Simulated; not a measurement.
The gradient vanishes at this geometry of C3H6, reached from a start meant as propene.

```xyz
9

C      1.1138     0.1402     0.0000
C     -0.2566     0.5378     0.0000
C     -1.4068    -0.1814     0.0000
H      1.7601    -0.8651     0.0000
H      2.0264     0.7239     0.0000
H      0.8843    -1.0304     0.0000
H     -0.3311     1.6307     0.0000
H     -2.3711     0.3198     0.0000
H     -1.4188    -1.2756     0.0000
```
Charge 0, spin multiplicity 1.

Question: A frequency calculation with PBE/def2-TZVP, restricted as run follows. What does it show?

Answer: Saddle of order 2, 2192i, 568i cm⁻¹. Harmonic wavenumbers (cm⁻¹): 2192i, 568i, 247, 362, 620, 673, 678, 914, 967, 1048, 1175, 1259, 1404, 1588, 1658, 2431, 3011, 3059, 3072, 3177, 3245. The lowest imaginary mode moves mainly H4, H6. Stepping along it and relaxing lowers the energy by 461.0 kJ/mol: the short H4–H6 contact of the shown planar geometry opens and the molecule becomes the intended propene, SMILES C=CC, and the point group is then Cs (minimum). The drop is so large because the methyl carbon, planar with four neighbours at the saddle, becomes tetrahedral.
